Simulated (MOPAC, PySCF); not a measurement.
C₃H₆O, SMILES `CC(C)=O`, neutral singlet in the gas phase. 

Cartesian coordinates (Å):
```xyz
10

C     -1.2890     0.1007     0.0729
C      0.0182    -0.3730    -0.5238
C      1.2803     0.0779     0.1783
O      0.0524    -1.0731    -1.5085
H     -2.1219    -0.2248    -0.5459
H     -1.2950     1.1897     0.1649
H     -1.4029    -0.3026     1.0829
H      1.2468    -0.1929     1.2366
H      1.3601     1.1676     0.1333
H      2.1511    -0.3714    -0.2932
```
Charge 0, multiplicity 1.

All levels are single points at this geometry (B3LYP-D3(BJ)/def2-TZVP); Pople sets use spherical d functions. Orbital energies aren't observables, and empty levels follow the basis.

| level | HOMO (eV) | LUMO (eV) | gap (eV) | dipole (D) | vertical IE, Delta-SCF (eV) |
|---|---|---|---|---|---|
| PBE-D3(BJ)/def2-TZVP in PySCF | -5.60 | -1.53 | 4.07 | 2.86 | 9.44 |
| TPSSh-D3(BJ)/def2-TZVP in PySCF | -6.33 | -0.89 | 5.43 | 2.92 | 9.41 |
| B3LYP/3-21G in PySCF | -6.42 | -0.06 | 6.36 | 2.64 | – |
| B3LYP/6-311+G** in PySCF | -7.05 | -0.74 | 6.31 | 3.15 | – |
| B3LYP/6-31G* in PySCF | -6.61 | -0.22 | 6.39 | 2.79 | 9.44 |
| M06-2X/6-31G* in PySCF | -8.56 | 1.11 | 9.67 | 2.83 | – |
| PBE/6-31G* in PySCF | -5.19 | -1.13 | 4.05 | 2.67 | 9.24 |
| SVWN5/6-31G* in PySCF | -5.30 | -1.32 | 3.98 | 2.77 | 9.45 |
| HF/3-21G in PySCF | -10.94 | 4.54 | 15.48 | 3.13 | – |
| HF/6-31G* in PySCF | -11.13 | 4.44 | 15.56 | 3.22 | 8.33 |
| HF/STO-3G in PySCF | -8.80 | 8.15 | 16.95 | 1.92 | – |
| AM1 in MOPAC | -10.63 | 0.99 | 11.62 | 2.75 | – |
| PM6 in MOPAC | -10.26 | 0.71 | 10.97 | 3.49 | – |
